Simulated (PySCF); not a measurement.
Gas-phase reaction: C2HF3 + 3 C4H10 (isobutane) ⇌ CH3CF3 + 4 C3H7 (n-propyl)

Energies from PySCF, thermal terms from the rigid-rotor harmonic-oscillator model, ideal gas at 1 bar. † marks an energy on the PBE0/def2-TZVP geometry and frequencies; other levels use their own. MP2 and CCSD(T) freeze the core. 6-31G* has spherical d functions here. Open shells (unrestricted): C3H7 (n-propyl) (multiplicity 2); the rest are closed-shell singlets. No R ln 2 is added for the mirror-image form of C3H7 (n-propyl). MP2 isn't extrapolated to the basis-set limit; its ΔH°(298 K) is 564.1 kJ in def2-SVP and 577.9 kJ in def2-TZVPP. CCSD(T) isn't extrapolated to the basis-set limit. The harmonic model lacks anharmonicity and excited electronic states, which grow with temperature; levels with a mode under 35 cm⁻¹ are left out. Internal rotation in C4H10 (isobutane), CH3CF3, C3H7 (n-propyl) is treated as a harmonic vibration of one conformer, which makes the entropy rough.

| level | ΔE electronic, kJ | ΔH°(298 K), kJ | ΔS°(298 K), J/K | ΔG°(1200 K), kJ |
|---|---|---|---|---|
| BLYP/def2-TZVP† | 534 | 495 | 269 | 160 |
| CCSD(T)/def2-SVP† | 576 | 538 | 269 | 202 |
| HF/6-31G* | 319 | 276 | 259 | -50 |
| HF/def2-TZVP† | 317 | 279 | 269 | -57 |
| MP2/def2-SVP† | 603 | 564 | 269 | 229 |
| PBE0/def2-SVP† | 548 | 509 | 269 | 174 |
| PBE0/def2-TZVP | 541 | 503 | 269 | 168 |
| ωB97M-V/def2-TZVP† | 588 | 549 | 269 | 214 |
| ωB97X-V/def2-TZVP† | 580 | 542 | 269 | 206 |
ΔH° is lowest at HF/6-31G* and highest at MP2/def2-SVP†. No reference value is set beside these.
